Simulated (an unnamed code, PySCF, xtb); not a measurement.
Complex: H2O (SMILES O) (first 3 atoms) with H2O (SMILES O); geometry from B3LYP-D3(BJ)/def2-TZVP, rigid monomers moved along the line of their centres of mass till O1···H5 is 2.70 Å.
(charge 0, multiplicity 1):
```xyz
6

O     -0.0923     0.2460     0.6045
H      0.7779     0.2731     0.1918
H     -0.5507    -0.4981     0.1986
O      0.3516    -0.5070     4.1674
H      0.1914    -0.2309     3.2507
H     -0.0441     0.1785     4.7136
```

```json
[
 {"level": "GFN1-xTB", "interaction energy (kcal/mol)": "-2.48", "minus MP2/CBS(aug-cc-pVTZ, aug-cc-pVQZ) + ΔCCSD(T)/aug-cc-pVTZ": "0.42", "cost": "-"},
 {"level": "r2SCAN/def2-TZVPPD", "interaction energy (kcal/mol)": "-2.84", "minus MP2/CBS(aug-cc-pVTZ, aug-cc-pVQZ) + ΔCCSD(T)/aug-cc-pVTZ": "0.06", "cost": "×2"},
 {"level": "r2SCAN-D3(BJ)/def2-TZVPPD", "interaction energy (kcal/mol)": "-2.94", "minus MP2/CBS(aug-cc-pVTZ, aug-cc-pVQZ) + ΔCCSD(T)/aug-cc-pVTZ": "-0.04", "cost": "×2"},
 {"level": "B3LYP/6-311+G** (no counterpoise)", "interaction energy (kcal/mol)": "-3.31", "minus MP2/CBS(aug-cc-pVTZ, aug-cc-pVQZ) + ΔCCSD(T)/aug-cc-pVTZ": "-0.40", "cost": "-"},
 {"level": "B3LYP/def2-TZVPPD", "interaction energy (kcal/mol)": "-2.58", "minus MP2/CBS(aug-cc-pVTZ, aug-cc-pVQZ) + ΔCCSD(T)/aug-cc-pVTZ": "0.32", "cost": "×1"},
 {"level": "B3LYP-D4/def2-TZVPPD", "interaction energy (kcal/mol)": "-2.88", "minus MP2/CBS(aug-cc-pVTZ, aug-cc-pVQZ) + ΔCCSD(T)/aug-cc-pVTZ": "0.02", "cost": "×1"},
 {"level": "PBE0-D4/def2-TZVPPD", "interaction energy (kcal/mol)": "-3.01", "minus MP2/CBS(aug-cc-pVTZ, aug-cc-pVQZ) + ΔCCSD(T)/aug-cc-pVTZ": "-0.10", "cost": "×1"},
 {"level": "MP2/6-31G* (no counterpoise)", "interaction energy (kcal/mol)": "-4.42", "minus MP2/CBS(aug-cc-pVTZ, aug-cc-pVQZ) + ΔCCSD(T)/aug-cc-pVTZ": "-1.52", "cost": "-"},
 {"level": "MP2/aug-cc-pVDZ", "interaction energy (kcal/mol)": "-2.80", "minus MP2/CBS(aug-cc-pVTZ, aug-cc-pVQZ) + ΔCCSD(T)/aug-cc-pVTZ": "0.10", "cost": "-"},
 {"level": "MP2/aug-cc-pVQZ", "interaction energy (kcal/mol)": "-2.86", "minus MP2/CBS(aug-cc-pVTZ, aug-cc-pVQZ) + ΔCCSD(T)/aug-cc-pVTZ": "0.04", "cost": "×3"},
 {"level": "SCS-MP2/aug-cc-pVDZ", "interaction energy (kcal/mol)": "-2.69", "minus MP2/CBS(aug-cc-pVTZ, aug-cc-pVQZ) + ΔCCSD(T)/aug-cc-pVTZ": "0.21", "cost": "-"},
 {"level": "SCS-MP2/aug-cc-pVTZ", "interaction energy (kcal/mol)": "-2.72", "minus MP2/CBS(aug-cc-pVTZ, aug-cc-pVQZ) + ΔCCSD(T)/aug-cc-pVTZ": "0.18", "cost": "-"},
 {"level": "CCSD(T)/aug-cc-pVDZ", "interaction energy (kcal/mol)": "-2.80", "minus MP2/CBS(aug-cc-pVTZ, aug-cc-pVQZ) + ΔCCSD(T)/aug-cc-pVTZ": "0.10", "cost": "×3"},
 {"level": "MP2/CBS(aug-cc-pVTZ, aug-cc-pVQZ) + ΔCCSD(T)/aug-cc-pVTZ", "interaction energy (kcal/mol)": "-2.90", "minus MP2/CBS(aug-cc-pVTZ, aug-cc-pVQZ) + ΔCCSD(T)/aug-cc-pVTZ": "0.00", "cost": "×50"}
]
```

 The comparison column counts from a level with limits of its own.

The rows run from -4.42 (MP2/6-31G* (no counterpoise)) to -2.48 kcal/mol (GFN1-xTB). From aug-cc-pVDZ to aug-cc-pVQZ MP2 changes by -0.06. The dispersion term adds -0.10 in r2SCAN-D3(BJ), -0.30 in B3LYP-D4.

Interaction energies are E(AB) − E(A) − E(B) at the monomers' geometry in the complex; basis-set methods are counterpoise corrected. Rows marked so take none.

Cores are frozen in the correlated methods. CBS: X⁻³ extrapolation of the correlation energy, Hartree–Fock from the larger set. Rows in 6-311+G**, 6-31G* carry no dispersion term and start afresh at each structure (6-31G* with six Cartesian d functions). MP2/6-31G* freezes PySCF's default core.

Programs: unnamed code (Gaussian orbitals); PySCF for 6-311+G** rows, 6-31G* rows, the dispersion terms; xtb for the GFN methods. Values without a source in brackets are computed.

Costs are rough ratios of core time to PBE/def2-TZVPPD (about 1.8 s over the structures, on one shared machine); a dash marks a level with no comparable run of its own.

The unnamed code is an electronic-structure program.
